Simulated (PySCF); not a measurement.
System: rock-salt MgS. Method: MP2 (PySCF, GTH pseudopotentials, Gaussian basis).

The cell has the measured lattice parameters. Conventional cell: a = 5.2033 Å, b = 5.2033 Å, c = 5.2033 Å, α = 90.00°, β = 90.00°, γ = 90.00°.

The correlation energy at a fixed DZ basis:

| k mesh | value (eV/atom) |
|---|---|
| 2×2×2 | -2.2388 |
| 3×3×3 | -2.4016 |
| 4×4×4 | -2.4584 |

Q: Taking the value to converge with the number of k points N as 1/N, extrapolate from the last two rows.

A: With y = y∞ + c/w and weights w = 27 and 64 for the last two rows, y∞ = (w2 y2 − w1 y1)/(w2 − w1) = (64 × -2.4584 − 27 × -2.4016)/37 = -2.4998 eV/atom, which lies 0.0414 beyond the last row. Successive pairs of rows give -2.4701, -2.4998. The limit also hangs on the law assumed, so its last digits aren't firm.

The other settings are not extrapolated, so this is the limit in one setting alone.
